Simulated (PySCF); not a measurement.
# C5H6O: the cost of one run

Computed with PySCF 2.14.0, with density-fitted response routines of our own, on a single molecule in the gas phase. Atoms count from 0, in the outputs and in this text.

**1. Starting geometry**

12 atoms, charge 0, multiplicity 1; geometry from: MMFF94s.

Bonds of the start (Å): C0–C1 1.48, C1–C2 1.38, C2–C3 1.42, C3–C4 1.37, C4–O5 1.36, O5–C1 1.36, C0–H6 1.09, C0–H7 1.09, C0–H8 1.09, C2–H9 1.08, C3–H10 1.08, C4–H11 1.08.

**2. Geometry optimisation at PBE0-D3(BJ)/def2-SVP**

What the job is given:

```
{"job": {"xc": "PBE0", "basis": "def2-SVP", "d3": "d3bj", "grid": 1, "kind": "geom"}, "charge": 0, "multiplicity": 1}
C      1.892568     0.155344     0.155752
C      0.426440     0.040589     0.033954
C     -0.460135    -1.007409     0.160134
C     -1.748075    -0.469313    -0.077327
C     -1.563027     0.869080    -0.332296
O     -0.244793     1.187585    -0.266754
H      2.156808     0.862525     0.947910
H      2.328334     0.508937    -0.783675
H      2.343422    -0.811968     0.397937
H     -0.207501    -2.032030     0.394387
H     -2.694466    -0.990807    -0.064585
H     -2.229575     1.687465    -0.565438
```

Run with:

```sh
OMP_NUM_THREADS=1 python probes_run.py task.json out
```

One launch serves the whole session: the jobs run in the order shown.

**Question.** How long does this first job take on 1 thread of Arm Neoverse V1, shared host, and how much memory does it need?

About 44 s, with a peak of 0.46 GiB.
